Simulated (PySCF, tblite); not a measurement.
# C₄H₁₀O: protonation, NMR shifts, part 2 of 3

tblite 0.8.0 and PySCF 2.14.0. Atoms count from 0.

### Step 8. Harmonic vibrations with GFN2-xTB

The job: settings as JSON, then the geometry in Å.

```
{"job": {"kind": "ir", "xc": "GFN2-xTB", "basis": "xTB"}, "charge": 1, "multiplicity": 1}
C      2.016107     0.163283    -0.637260
O      0.896842    -0.697257    -0.324146
C     -0.242642    -0.090528     0.441468
C     -1.138291    -1.254142     0.811611
C     -0.947017     0.968064    -0.376607
H      2.783811    -0.456135    -1.099204
H      2.400836     0.565202     0.298721
H      1.742211     0.976915    -1.307549
H      0.229155     0.336174     1.330137
H     -1.621022    -1.676742    -0.066794
H     -1.916383    -0.909356     1.486089
H     -0.576364    -2.032066     1.321932
H     -0.304935     1.815904    -0.600186
H     -1.340816     0.554107    -1.303452
H     -1.789865     1.345423     0.196094
H      0.526056    -1.066021    -1.153511
```

Output:

```text
mode    cm-1     km/mol
  1      57.8      5.26
  2     175.2      0.42
  3     196.3      0.41
  4     239.3      0.63
  5     254.9      2.80
  6     345.4      0.49
  7     406.7      5.08
  8     454.5      2.69
  9     718.2     93.77
 10     797.8    116.22
 11     919.5     15.24
 12     948.5      9.35
 13     956.3      6.32
 14     979.3     38.24
 15    1026.7     82.10
 16    1095.8      8.76
 17    1108.8      5.42
 18    1153.7     24.97
 19    1176.4      7.30
 20    1230.4     27.52
 21    1271.5     79.84
 22    1293.1      7.26
 23    1390.5     12.14
 24    1408.4     36.31
 25    1418.0     20.23
 26    1429.3     40.40
 27    1432.2     19.52
 28    1455.5      0.85
 29    1467.8     12.01
 30    1470.6     12.78
 31    1483.6     24.42
 32    2984.5      1.43
 33    3037.7      0.79
 34    3038.0      6.18
 35    3047.3      2.99
 36    3048.8      9.47
 37    3057.1      1.48
 38    3058.1      9.14
 39    3061.7      2.66
 40    3073.3      0.82
 41    3077.6      0.75
 42    3240.3     74.24
ZPE 379.732  H(298)-E 401.402  G(298)-E 300.647 kJ/mol  S 337.94 J/(mol K)
```

The strongest bands and the atoms that carry them (share of the mass-weighted mode):

| cm⁻¹ | km/mol | atoms |
| --- | --- | --- |
| 718 | 93.8 | O1 37 %, C2 34 % |
| 798 | 116.2 | H15 65 %, O1 11 % |
| 979 | 38.2 | O1 40 %, C0 36 % |
| 1027 | 82.1 | H15 24 %, H6 19 %, H8 11 % |
| 1272 | 79.8 | H8 53 %, H15 28 %, C2 11 % |
| 1408 | 36.3 | H10 19 %, H11 18 %, H9 13 %, C3 12 % |
| 1429 | 40.4 | H5 40 %, H7 25 %, H6 13 % |
| 3240 | 74.2 | H15 94 % |

### Step 9. Optimising the geometry at PBE0-D3(BJ)/def2-SVP

This step treats C₄H₁₁O+, `C[OH+]C(C)C`.

Settings changed since step 8:

```diff
@@ -1,2 +1,2 @@
-{"job": {"kind": "ir", "xc": "GFN2-xTB", "basis": "xTB"}, "charge": 1, "multiplicity": 1}
+{"job": {"xc": "PBE0", "basis": "def2-SVP", "d3": "d3bj", "grid": 1, "kind": "geom"}, "charge": 1, "multiplicity": 1}
 C      2.016107     0.163283    -0.637260
```

Output:

```text
step   0  E = -233.54224907  max force = 0.025162
step   1  E = -233.54526554  max force = 0.007049
step   2  E = -233.54543016  max force = 0.001662
step   3  E = -233.54546453  max force = 0.000484
step   4  E = -233.54547978  max force = 0.000351
step   5  E = -233.54548316  max force = 0.000310
optimisation converged
```

Wall time 27 s (1 thread of Arm Neoverse V2, shared host); peak memory 0.54 GiB.

Along the way:

| step | energy from step 0 (eV) | largest force component (eV/Å) |
| --- | --- | --- |
| 0 | 0.0000 | 1.2939 |
| 1 | -0.0821 | 0.3625 |
| 2 | -0.0866 | 0.0855 |
| 3 | -0.0875 | 0.0249 |
| 4 | -0.0879 | 0.0180 |
| 5 | -0.0880 | 0.0159 |

Close pairs (by a distance rule), those that changed most:

| bond | before (Å) | after (Å) | change (Å) |
| --- | --- | --- | --- |
| O1–C2 | 1.501 | 1.530 | +0.029 |
| C3–H9 | 1.088 | 1.102 | +0.014 |
| C3–H10 | 1.086 | 1.100 | +0.014 |
| C4–H14 | 1.087 | 1.100 | +0.014 |
| C4–H13 | 1.089 | 1.101 | +0.012 |
| C4–H12 | 1.087 | 1.099 | +0.012 |
| C2–C3 | 1.514 | 1.502 | -0.012 |
| C3–H11 | 1.087 | 1.098 | +0.012 |

The next job starts from the end point, and lists it.

| at the end point | value |
| --- | --- |
| point group (found at 0.08 Å tolerance) | C1 |
| rotational constants (GHz, main isotopes) | 7.330, 3.501, 2.645 |

### Step 10. Harmonic vibrations (C₄H₁₁O+): PBE0-D3(BJ)/def2-SVP

The job: settings as JSON, then the geometry in Å.

```
{"job": {"xc": "PBE0", "basis": "def2-SVP", "d3": "d3bj", "grid": 2, "kind": "hessian"}, "charge": 1, "multiplicity": 1}
C      2.036446     0.245334    -0.659003
O      0.904522    -0.623525    -0.362066
C     -0.288539    -0.101952     0.441967
C     -1.101746    -1.319767     0.777413
C     -0.993078     0.973036    -0.336551
H      2.828997    -0.400815    -1.053183
H      2.344542     0.681269     0.297397
H      1.745107     1.019162    -1.379860
H      0.222520     0.295432     1.330876
H     -1.569896    -1.760528    -0.117458
H     -1.916559    -1.016090     1.450769
H     -0.501735    -2.079209     1.296783
H     -0.344543     1.829913    -0.565893
H     -1.435343     0.582671    -1.266390
H     -1.818956     1.354737     0.282168
H      0.610718    -1.137340    -1.136592
```

Output:

```text
coarse grid: 12256 points
cycle   1  E = -233.4716832015  dE =  5.247e-01  |g| = 3.707e-01  |ddm| = 3.599e+00
cycle   2  E = -233.4795137619  dE = -7.831e-03  |g| = 3.340e-01  |ddm| = 7.450e-01
cycle   3  E = -233.5045416880  dE = -2.503e-02  |g| = 4.775e-02  |ddm| = 3.004e-01
cycle   4  E = -233.5049410828  dE = -3.994e-04  |g| = 2.105e-02  |ddm| = 4.919e-02
cycle   5  E = -233.5050253179  dE = -8.424e-05  |g| = 5.387e-03  |ddm| = 1.826e-02
cycle   6  E = -233.5050307299  dE = -5.412e-06  |g| = 8.119e-04  |ddm| = 4.584e-03
final grid: 115136 points
cycle   7  E = -233.5454871028  dE = -2.534e-05  |g| = 1.069e-02  |ddm| = 2.357e-02
cycle   8  E = -233.5454698970  dE =  1.721e-05  |g| = 1.449e-02  |ddm| = 1.708e-02
cycle   9  E = -233.5455115367  dE = -4.164e-05  |g| = 1.347e-03  |ddm| = 9.493e-03
cycle  10  E = -233.5455119382  dE = -4.015e-07  |g| = 1.054e-04  |ddm| = 1.161e-03
cycle  11  E = -233.5455119403  dE = -2.145e-09  |g| = 3.214e-05  |ddm| = 1.245e-04
cycle  12  E = -233.5455119406  dE = -2.167e-10  |g| = 1.295e-05  |ddm| = 4.060e-05
cycle  13  E = -233.5455119406  dE = -4.150e-11  |g| = 1.105e-06  |ddm| = 1.204e-05
converged SCF energy = -233.5455119406

mode    cm-1
  1      66.7
  2     168.0
  3     223.5
  4     246.3
  5     273.8
  6     355.7
  7     419.4
  8     450.7
  9     593.8
 10     709.7
 11     902.1
 12     927.1
 13     939.0
 14     976.2
 15    1065.3
 16    1148.6
 17    1166.2
 18    1185.4
 19    1219.5
 20    1342.3
 21    1355.3
 22    1406.2
 23    1409.6
 24    1417.1
 25    1444.1
 26    1447.7
 27    1457.0
 28    1464.1
 29    1473.7
 30    1478.8
 31    1481.6
 32    3067.0
 33    3070.3
 34    3101.4
 35    3140.9
 36    3166.5
 37    3173.6
 38    3182.1
 39    3190.5
 40    3235.9
 41    3245.9
 42    3734.0
ZPE 391.912  H(298)-E 413.473  G(298)-E 313.033 kJ/mol  S 336.88 J/(mol K)
```

Run time: 4.8 min. Hardware: 1 thread of Arm Neoverse V2, shared host; peak memory 1.8 GiB.

Zero-point energy 391.91 kJ/mol (xTB gave 379.73).

### Step 11. Single point (C₄H₁₁O+): wB97X-D3(BJ)/def2-TZVP

Geometry: PBE0-D3(BJ)/def2-SVP.

Settings changed since step 10:

```diff
@@ -1,2 +1,2 @@
-{"job": {"xc": "PBE0", "basis": "def2-SVP", "d3": "d3bj", "grid": 2, "kind": "hessian"}, "charge": 1, "multiplicity": 1}
+{"job": {"kind": "sp", "xc": "wB97X", "basis": "def2-TZVP", "d3": "d3bj", "grid": 2}, "charge": 1, "multiplicity": 1}
 C      2.036446     0.245334    -0.659003
```

Output:

```text
coarse grid: 12256 points
cycle   1  E = -234.1479461349  dE =  7.928e-01  |g| = 4.229e-01  |ddm| = 2.501e+00
cycle   2  E = -234.1823036447  dE = -3.436e-02  |g| = 2.637e-01  |ddm| = 5.821e-01
cycle   3  E = -234.1957022435  dE = -1.340e-02  |g| = 4.997e-02  |ddm| = 1.556e-01
cycle   4  E = -234.1961644869  dE = -4.622e-04  |g| = 2.482e-02  |ddm| = 5.651e-02
cycle   5  E = -234.1962721862  dE = -1.077e-04  |g| = 4.804e-03  |ddm| = 1.777e-02
cycle   6  E = -234.1962774164  dE = -5.230e-06  |g| = 1.206e-03  |ddm| = 6.489e-03
final grid: 115136 points
cycle   7  E = -234.1857384080  dE = -5.815e-05  |g| = 6.057e-03  |ddm| = 3.062e-02
cycle   8  E = -234.1857389475  dE = -5.395e-07  |g| = 6.053e-03  |ddm| = 5.390e-03
cycle   9  E = -234.1857447287  dE = -5.781e-06  |g| = 5.207e-04  |ddm| = 2.496e-03
cycle  10  E = -234.1857447781  dE = -4.943e-08  |g| = 1.926e-04  |ddm| = 5.218e-04
cycle  11  E = -234.1857447875  dE = -9.356e-09  |g| = 2.033e-05  |ddm| = 1.884e-04
converged SCF energy = -234.1857447875
```

Run time: 10 s. Hardware: 1 thread of Arm Neoverse V2, shared host; peak memory 0.76 GiB.

### Step 12. Single point (C₄H₁₀O): wB97X-D3(BJ)/def2-TZVP in water

Geometry: PBE0-D3(BJ)/def2-SVP.

The job: settings as JSON, then the geometry in Å.

```
{"job": {"kind": "sp", "xc": "wB97X", "basis": "def2-TZVP", "d3": "d3bj", "grid": 2, "solvent": "water"}, "charge": 0, "multiplicity": 1}
C      1.937419     0.167433    -0.609561
O      0.812110    -0.633693    -0.442227
C     -0.207736    -0.082240     0.360698
C     -1.104345    -1.232087     0.773936
C     -0.976847     1.012597    -0.366351
H      2.685299    -0.418138    -1.162852
H      2.379371     0.467660     0.362079
H      1.733925     1.090367    -1.186119
H      0.254447     0.356365     1.271580
H     -1.552122    -1.697619    -0.117417
H     -1.914437    -0.885955     1.432094
H     -0.521052    -1.999295     1.302431
H     -0.318531     1.836845    -0.678101
H     -1.461492     0.601826    -1.265625
H     -1.754584     1.439500     0.284264
```

Output:

```text
final grid: 109760 points
cycle   1  E = -233.8613789793  dE = -5.222e-04  |g| = 1.636e-02  |ddm| = 1.087e-01
cycle   2  E = -233.8614174361  dE = -3.846e-05  |g| = 1.545e-02  |ddm| = 3.895e-02
cycle   3  E = -233.8614568600  dE = -3.942e-05  |g| = 2.217e-03  |ddm| = 1.023e-02
cycle   4  E = -233.8614592692  dE = -2.409e-06  |g| = 8.400e-04  |ddm| = 9.052e-03
cycle   5  E = -233.8614595753  dE = -3.061e-07  |g| = 2.172e-04  |ddm| = 3.436e-03
cycle   6  E = -233.8614595914  dE = -1.605e-08  |g| = 3.841e-05  |ddm| = 5.805e-04
cycle   7  E = -233.8614595923  dE = -9.339e-10  |g| = 1.499e-05  |ddm| = 2.284e-04
converged SCF energy = -233.8614595923
```

Run time: 9.8 s. Hardware: 1 thread of Arm Neoverse V2, shared host; peak memory 0.83 GiB.

### Step 13. Single point (C4H11O+): wB97X-D3(BJ)/def2-TZVP in water

Geometry: PBE0-D3(BJ)/def2-SVP.

The job: settings as JSON, then the geometry in Å.

```
{"job": {"kind": "sp", "xc": "wB97X", "basis": "def2-TZVP", "d3": "d3bj", "grid": 2, "solvent": "water"}, "charge": 1, "multiplicity": 1}
C      2.036446     0.245334    -0.659003
O      0.904522    -0.623525    -0.362066
C     -0.288539    -0.101952     0.441967
C     -1.101746    -1.319767     0.777413
C     -0.993078     0.973036    -0.336551
H      2.828997    -0.400815    -1.053183
H      2.344542     0.681269     0.297397
H      1.745107     1.019162    -1.379860
H      0.222520     0.295432     1.330876
H     -1.569896    -1.760528    -0.117458
H     -1.916559    -1.016090     1.450769
H     -0.501735    -2.079209     1.296783
H     -0.344543     1.829913    -0.565893
H     -1.435343     0.582671    -1.266390
H     -1.818956     1.354737     0.282168
H      0.610718    -1.137340    -1.136592
```

Output:

```text
final grid: 115136 points
cycle   1  E = -234.2823804226  dE = -1.535e-03  |g| = 1.951e-02  |ddm| = 2.417e-01
cycle   2  E = -234.2824990770  dE = -1.187e-04  |g| = 1.163e-02  |ddm| = 5.974e-02
cycle   3  E = -234.2825290015  dE = -2.992e-05  |g| = 3.933e-03  |ddm| = 1.302e-02
cycle   4  E = -234.2825337624  dE = -4.761e-06  |g| = 1.539e-03  |ddm| = 9.233e-03
cycle   5  E = -234.2825344101  dE = -6.477e-07  |g| = 4.105e-04  |ddm| = 3.156e-03
cycle   6  E = -234.2825344560  dE = -4.590e-08  |g| = 6.335e-05  |ddm| = 5.655e-04
cycle   7  E = -234.2825344583  dE = -2.325e-09  |g| = 2.374e-05  |ddm| = 2.462e-04
converged SCF energy = -234.2825344583
```

Wall time 11 s (1 thread of Arm Neoverse V2, shared host); peak memory 0.87 GiB.

### Step 14. Single point (C4H10O): wB97X-D3(BJ)/def2-TZVP in benzonitrile

Geometry: PBE0-D3(BJ)/def2-SVP.

The job: settings as JSON, then the geometry in Å.

```
{"job": {"kind": "sp", "xc": "wB97X", "basis": "def2-TZVP", "d3": "d3bj", "grid": 2, "solvent": "benzonitrile"}, "charge": 0, "multiplicity": 1}
C      1.937419     0.167433    -0.609561
O      0.812110    -0.633693    -0.442227
C     -0.207736    -0.082240     0.360698
C     -1.104345    -1.232087     0.773936
C     -0.976847     1.012597    -0.366351
H      2.685299    -0.418138    -1.162852
H      2.379371     0.467660     0.362079
H      1.733925     1.090367    -1.186119
H      0.254447     0.356365     1.271580
H     -1.552122    -1.697619    -0.117417
H     -1.914437    -0.885955     1.432094
H     -0.521052    -1.999295     1.302431
H     -0.318531     1.836845    -0.678101
H     -1.461492     0.601826    -1.265625
H     -1.754584     1.439500     0.284264
```

Output:

```text
final grid: 109760 points
cycle   1  E = -233.8611654062  dE = -4.732e-04  |g| = 1.569e-02  |ddm| = 1.040e-01
cycle   2  E = -233.8611987965  dE = -3.339e-05  |g| = 1.493e-02  |ddm| = 3.653e-02
cycle   3  E = -233.8612354646  dE = -3.667e-05  |g| = 2.062e-03  |ddm| = 9.756e-03
cycle   4  E = -233.8612374889  dE = -2.024e-06  |g| = 7.870e-04  |ddm| = 8.225e-03
cycle   5  E = -233.8612377557  dE = -2.668e-07  |g| = 2.055e-04  |ddm| = 3.210e-03
cycle   6  E = -233.8612377700  dE = -1.426e-08  |g| = 3.591e-05  |ddm| = 5.438e-04
cycle   7  E = -233.8612377708  dE = -8.039e-10  |g| = 1.417e-05  |ddm| = 2.101e-04
converged SCF energy = -233.8612377708
```

It took 9.9 s on 1 thread of Arm Neoverse V2, shared host; peak memory 0.83 GiB.

### Step 15. Single point (C4H11O+): wB97X-D3(BJ)/def2-TZVP in benzonitrile

Geometry: PBE0-D3(BJ)/def2-SVP.

The job: settings as JSON, then the geometry in Å.

```
{"job": {"kind": "sp", "xc": "wB97X", "basis": "def2-TZVP", "d3": "d3bj", "grid": 2, "solvent": "benzonitrile"}, "charge": 1, "multiplicity": 1}
C      2.036446     0.245334    -0.659003
O      0.904522    -0.623525    -0.362066
C     -0.288539    -0.101952     0.441967
C     -1.101746    -1.319767     0.777413
C     -0.993078     0.973036    -0.336551
H      2.828997    -0.400815    -1.053183
H      2.344542     0.681269     0.297397
H      1.745107     1.019162    -1.379860
H      0.222520     0.295432     1.330876
H     -1.569896    -1.760528    -0.117458
H     -1.916559    -1.016090     1.450769
H     -0.501735    -2.079209     1.296783
H     -0.344543     1.829913    -0.565893
H     -1.435343     0.582671    -1.266390
H     -1.818956     1.354737     0.282168
H      0.610718    -1.137340    -1.136592
```

Output:

```text
final grid: 115136 points
cycle   1  E = -234.2796682659  dE = -1.409e-03  |g| = 1.878e-02  |ddm| = 2.328e-01
cycle   2  E = -234.2797751726  dE = -1.069e-04  |g| = 1.130e-02  |ddm| = 5.632e-02
cycle   3  E = -234.2798030764  dE = -2.790e-05  |g| = 3.723e-03  |ddm| = 1.230e-02
cycle   4  E = -234.2798072588  dE = -4.182e-06  |g| = 1.465e-03  |ddm| = 8.536e-03
cycle   5  E = -234.2798078441  dE = -5.853e-07  |g| = 3.917e-04  |ddm| = 2.990e-03
cycle   6  E = -234.2798078856  dE = -4.156e-08  |g| = 5.983e-05  |ddm| = 5.315e-04
cycle   7  E = -234.2798078877  dE = -2.051e-09  |g| = 2.250e-05  |ddm| = 2.282e-04
converged SCF energy = -234.2798078877
```

It took 11 s on 1 thread of Arm Neoverse V2, shared host; peak memory 0.87 GiB.

### Step 16. Protonation: wB97X-D3(BJ)/def2-TZVP

This step combines the energies above: geometries from PBE0-D3(BJ)/def2-SVP, zero-point and thermal terms from PBE0-D3(BJ)/def2-SVP.

The job: settings as JSON, then the geometry in Å.

```
{"job": {"kind": "pa", "geom": {"xc": "PBE0", "basis": "def2-SVP", "d3": "d3bj", "grid": 1}, "hess": 1, "level": {"xc": "wB97X", "basis": "def2-TZVP", "d3": "d3bj", "solvents": ["water", "benzonitrile"]}}, "charge": 0, "multiplicity": 1}
C      1.937419     0.167433    -0.609561
O      0.812110    -0.633693    -0.442227
C     -0.207736    -0.082240     0.360698
C     -1.104345    -1.232087     0.773936
C     -0.976847     1.012597    -0.366351
H      2.685299    -0.418138    -1.162852
H      2.379371     0.467660     0.362079
H      1.733925     1.090367    -1.186119
H      0.254447     0.356365     1.271580
H     -1.552122    -1.697619    -0.117417
H     -1.914437    -0.885955     1.432094
H     -0.521052    -1.999295     1.302431
H     -0.318531     1.836845    -0.678101
H     -1.461492     0.601826    -1.265625
H     -1.754584     1.439500     0.284264
```

Output (the driver's rows laid out field by field):

```text
protonation site by site, wB97X-D3(BJ)/def2-TZVP // PBE0-D3(BJ)/def2-SVP

row 1
  formula                 C4H11O
  charge                  1
  multiplicity            1
  smiles                  C[OH+]C(C)C
  kept                    yes
  pieces                  1
  point_group             C1
  atom                    1
  element                 O
  electronic              863.46
  enthalpy                834.6
  free_energy             804.25
  solution                water 1046.33, benzonitrile 1039.75
  share_gas               1.0
  share_solution          water 1.0, benzonitrile 1.0
```

Run time: 11 min. Hardware: 1 thread of Arm Neoverse V2, shared host; peak memory 0.87 GiB.

Energy given off on adding a proton (kJ/mol, gas phase, 298 K for the thermal columns):

| site | product | electronic | enthalpy | free energy |
| --- | --- | --- | --- | --- |
| O1 | C[OH+]C(C)C | 863.5 | 834.6 | 804.2 |

Free energies in a continuum (kJ/mol, same sign; the bare proton is left unsolvated, so these are no solution acidities or basicities): benzonitrile: O1 1039.8; water: O1 1046.3.

[end of part 2 of 3]
